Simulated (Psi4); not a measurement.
# PBE/def2-TZVPP (density fitting, sweep point 8) run of CH3BO (Borane carbonyl)

We compute the energy of CH3BO (Borane carbonyl). 

The results are computed with Psi4 1.11.

### Step 1. The molecule

The species is CH3BO (6 atoms), typed as a singlet with charge 0. SMILES: `[BH3-]C#[O+]`. The shape comes from GFN2-xTB, which is rough for such elements, and wasn't checked as a minimum.

Bond lengths: B1–C2 1.473 Å, C2–O3 1.142 Å, B1–H4 1.186 Å, B1–H5 1.187 Å, B1–H6 1.188 Å. Angles: B1–C2–O3 178.8°, C2–B1–H4 107.2°, C2–B1–H5 106.3°, C2–B1–H6 105.3°, H4–B1–H5 112.5°, H4–B1–H6 112.5°, H5–B1–H6 112.4°.

### Step 2. A single-point energy at PBE/def2-TZVPP (density fitting, sweep point 8)

The input, job.py:

```python
import psi4

psi4.set_memory(1600000000)
psi4.set_num_threads(1)
psi4.set_output_file('output.dat', False)

geom = psi4.geometry("""
0 1
B     -0.267820     0.395530    -0.192970
C      0.482140    -0.749160     0.351570
O      1.081050    -1.621230     0.782350
H     -1.421210     0.151210    -0.065180
H      0.052740     0.493160    -1.331590
H      0.073090     1.330480     0.455820
units angstrom
symmetry c1
""")

psi4.set_options({
    'basis': 'def2-TZVPP',
    'scf_type': 'df',
    'guess': 'sadno',
})

result = psi4.energy("pbe")
print(f'total energy {result:.8f} hartree = {result * 27.211386:.5f} eV')
for k, v in sorted(psi4.core.scalar_variables().items()):
    print(f'{k:45s} {v:18.10f}')
```

Started as:

```bash
$ python job.py
```

output.dat:

```text
Psi4 1.11 release

   => Loading Basis Set <=

    Name: DEF2-TZVPP
    Role: ORBITAL
    Keyword: BASIS

         ---------------------------------------------------------
                                   SCF
                              RKS Reference
                        1 Threads,   1525 MiB Core
         ---------------------------------------------------------

  ==> Geometry <==

    Molecular point group: c1
    Full point group: C1

    Geometry (in Angstrom), charge = 0, multiplicity = 1:

       Center              X                  Y                   Z               Mass
    ------------   -----------------  -----------------  -----------------  -----------------
         B           -0.715690240411     1.075475487443    -0.517986225811    11.009305360000
         C            0.034269759589    -0.069214512557     0.026553774189    12.000000000000
         O            0.633179759589    -0.941284512557     0.457333774189    15.994914619570
         H           -1.869080240411     0.831155487443    -0.390196225811     1.007825032230
         H           -0.395130240411     1.173105487443    -1.656606225811     1.007825032230
         H           -0.374780240411     2.010425487443     0.130803774189     1.007825032230

  Running in c1 symmetry.

[... 76 lines left out ...]
    Weights Tolerance      =       1.00E-15
[... 54 lines left out ...]
   @DF-RKS iter   1:  -138.78222762037578   -1.38782e+02   1.15502e-02 ADIIS/DIIS
[... 1 line left out ...]
   @DF-RKS iter   3:  -139.40229316549051   -2.44695e+00   8.54271e-03 ADIIS/DIIS
[... 1 line left out ...]
   @DF-RKS iter   5:  -139.84388233268768   -1.96633e-02   7.42611e-04 ADIIS/DIIS
[... 1 line left out ...]
   @DF-RKS iter   7:  -139.85101739620353   -1.92568e-03   9.73688e-05 DIIS
[... 1 line left out ...]
   @DF-RKS iter   9:  -139.85109609094326   -1.47854e-06   1.28282e-06 DIIS
[... 1 line left out ...]
  Energy and wave function converged.
[... 24 lines left out ...]

    Final Occupation by Irrep:
              A
    DOCC [    11 ]
    NA   [    11 ]
    NB   [    11 ]

  @DF-RKS Final Energy:  -139.85109610086607

   => Energetics <=

    Nuclear Repulsion Energy =             57.0839460164659869
    One-Electron Energy =                -301.4410581286191473
    Two-Electron Energy =                 123.4516275737386906
    DFT Exchange-Correlation Energy =     -18.9456115624515995
    Empirical Dispersion Energy =           0.0000000000000000
    VV10 Nonlocal Energy =                  0.0000000000000000
    Total Energy =                       -139.8510961008660729

Computation Completed

Properties will be evaluated at   0.000000,   0.000000,   0.000000 [a0]

Properties computed using the SCF density matrix

 Multipole Moments:

 ------------------------------------------------------------------------------------
     Multipole            Electronic (a.u.)      Nuclear  (a.u.)        Total (a.u.)
 ------------------------------------------------------------------------------------

 L = 1.  Multiply by 2.5417464519 to convert [e a0] to [Debye]
 Dipole X            :          1.9946581           -1.7884090            0.2062491
 Dipole Y            :         -3.0532716            2.7334902           -0.3197814
 Dipole Z            :          1.4503068           -1.3000125            0.1502943
 Magnitude           :                                                    0.4091298

 ------------------------------------------------------------------------------------

	total time  =          6 seconds =       0.10 minutes
```

Standard output:

```text
total energy -139.85109610 hartree = -3805.54216 eV
CURRENT ENERGY                                   -139.8510961009
CURRENT REFERENCE ENERGY                         -139.8510961009
DD SOLVATION ENERGY                                 0.0000000000
DFT FUNCTIONAL TOTAL ENERGY                      -139.8510961009
DFT TOTAL ENERGY                                 -139.8510961009
DFT VV10 ENERGY                                     0.0000000000
DFT XC ENERGY                                     -18.9456115625
GRID ELECTRONS ALPHA                               10.9999982490
GRID ELECTRONS BETA                                10.9999982490
GRID ELECTRONS TOTAL                               21.9999964980
NUCLEAR REPULSION ENERGY                           57.0839460165
ONE-ELECTRON ENERGY                              -301.4410581286
PCM POLARIZATION ENERGY                             0.0000000000
PE ENERGY                                           0.0000000000
SCF ITERATION ENERGY                             -139.8510961009
SCF ITERATIONS                                     10.0000000000
SCF TOTAL ENERGY                                 -139.8510961009
TWO-ELECTRON ENERGY                               123.4516275737
XC GRID RADIAL POINTS                              75.0000000000
XC GRID SPHERICAL POINTS                          302.0000000000
XC GRID TOTAL POINTS                           130969.0000000000
```

It took 7.8 s on 1 thread of Intel Xeon Platinum 8375C at 2.90GHz (Ice Lake), shared host; peak memory 0.68 GiB.

### Step 3. Outcome

Level: PBE/def2-TZVPP (density fitting, sweep point 8).

```
     quantity          value
 total energy  -139.85110 Eh
dipole moment         1.04 D
  HOMO energy       -8.34 eV
  LUMO energy       -2.48 eV
HOMO–LUMO gap        5.87 eV
```
